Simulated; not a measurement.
# CH8Si2: search for a transition state

Is there a first-order saddle for this 1,1-elimination, which should form C2–H3 and break Si1–C2, Si1–H3, and which two structures does it connect?

Method: PBE0-D4, def2-SVP first, then def2-TZVP; program: unnamed code, Gaussian basis.

114 further runs of the same task are left out: 114 set aside as unsound or not needed.

## 1. Starting geometry

The guess: 11 atoms, charge 0, spin multiplicity 1.

Atoms are counted from 1 here; the program's logs count them from 0.

Bond lengths: Si1–H3 1.608 Å, Si1–H4 1.479 Å, Si1–Si5 2.277 Å, C2–H6 1.086 Å, C2–H7 1.078 Å, C2–H8 1.078 Å, Si5–H9 1.468 Å, Si5–H10 1.474 Å, Si5–H11 1.466 Å. Angles: H3–Si1–H4 88.0°, H3–Si1–Si5 76.4°, H4–Si1–Si5 117.4°, H6–C2–H7 109.5°, H6–C2–H8 108.0°, H7–C2–H8 111.8°, Si1–Si5–H9 101.3°, Si1–Si5–H10 131.3°, Si1–Si5–H11 105.3°, H9–Si5–H10 104.0°, H9–Si5–H11 109.1°, H10–Si5–H11 104.5°.

As a file:

```mol
CH8Si2
  3D, bonds by distance, orders not assigned

 11  9  0  0  0  0  0  0  0  0999 V2000
   -0.4888    0.9898    0.1024 Si  0  0
    1.6633    0.6560   -0.3725 C   0  0
    0.3419   -0.0809   -0.7626 H   0  0
   -0.8957    1.6244   -1.1700 H   0  0
   -1.4583   -1.0000    0.6365 Si  0  0
    2.1121    0.0776   -1.1748 H   0  0
    2.0353    0.3054    0.5764 H   0  0
    1.9020    1.6944   -0.5376 H   0  0
   -2.7736   -0.5604    1.1165 H   0  0
   -1.7558   -2.1890   -0.1822 H   0  0
   -0.6822   -1.5173    1.7679 H   0  0
  1  3  8  0
  1  4  8  0
  1  5  8  0
  2  6  8  0
  2  7  8  0
  2  8  8  0
  5  9  8  0
  5 10  8  0
  5 11  8  0
M  END
```

Distances that are to change: C2–H3 1.56 Å, Si1–C2 2.23 Å, Si1–H3 1.61 Å.

## 2. Relaxing the guess with the reacting distances held

Contents of hold/in.yaml:

```yaml
crystal:
  periodic: [false, false, false]
  atoms:
    - {symbol: Si, position_ang: [-0.488800, 0.989800, 0.102400]}
    - {symbol: C, position_ang: [1.663300, 0.656000, -0.372500]}
    - {symbol: H, position_ang: [0.341900, -0.080900, -0.762600]}
    - {symbol: H, position_ang: [-0.895700, 1.624400, -1.170000]}
    - {symbol: Si, position_ang: [-1.458300, -1.000000, 0.636500]}
    - {symbol: H, position_ang: [2.112100, 0.077600, -1.174800]}
    - {symbol: H, position_ang: [2.035300, 0.305400, 0.576400]}
    - {symbol: H, position_ang: [1.902000, 1.694400, -0.537600]}
    - {symbol: H, position_ang: [-2.773600, -0.560400, 1.116500]}
    - {symbol: H, position_ang: [-1.755800, -2.189000, -0.182200]}
    - {symbol: H, position_ang: [-0.682200, -1.517300, 1.767900]}
basis:
  gaussian: {orbitals: def2-SVP}
hamiltonian: {xc: pbe0, dispersion: d4}
relax: {f_tol: 0.04, max_steps: 150, escape_saddle: false, constraints: [{distance: [1, 2]}, {distance: [0, 1]}, {distance: [0, 2]}]}
```

Launch:

```
dft run in.yaml --threads 4 --pin off --events-out ev --progress --plain --max-ram 9574MiB
```

Further steps of the session: Force constants to start from; Saddle search in the small basis; Saddle search in triple zeta; Vibrations at the point found; Relaxing after a step of 0.30 Å one way along the mode; Relaxing after a step of 0.30 Å the other way along the mode.

Before running it: what results should come out? Wanted: imaginary mode; barrier from the start side; barrier from the end side; energy of the step; pairs that change; zero-point energy at the saddle.

The runs gave:

```
                       quantity                                       value
                 imaginary mode                                  1098i cm⁻¹
    barrier from the start side                                    2.874 eV
      barrier from the end side                                    0.702 eV
             energy of the step                                   +2.172 eV
              pairs that change  C2–H3 formed, Si1–C2 broken, Si1–H3 broken
zero-point energy at the saddle                                    2.051 eV
```

In words: One imaginary mode, 1098i cm⁻¹, makes this a first-order saddle. The two relaxations end on the structures that were planned. At PBE0-D4/def2-TZVP the electronic barrier is 2.874 eV, about 112 kT at 298 K, and the step runs 2.172 eV uphill. With so stiff a mode tunnelling counts: Wigner's rough correction is a factor of 2.2 at 298 K. These are plain relaxations, not an intrinsic reaction coordinate. Lower complexes than these ends may exist.

Time and hardware: 122 of the runs behind this (inputs of 5 to 11 atoms) needed 0.26 s to 3.8 min of wall time each (median 3.9 s), on 4 threads of AMD EPYC. Of these: PBE0-D4/def2-SVP (5 runs, 11 atoms), 1.4 s to 2.5 min each; PBE0-D4/def2-TZVPP (5 runs, 5 to 11 atoms), 0.56 to 5.5 s each; PBE0-D4/def2-TZVP relaxation (2 runs, 5 to 6 atoms), 1.7 to 14 s each; PBE0-D4/def2-TZVP vibrational analysis (5 runs, 5 to 11 atoms), 7.5 s to 3.8 min each; PBE0-D4/def2-TZVP (2 runs, 11 atoms), 2.2 to 3.3 min each. Each time covers all that its run computed. The hosts were shared with other jobs. The program was a development build.
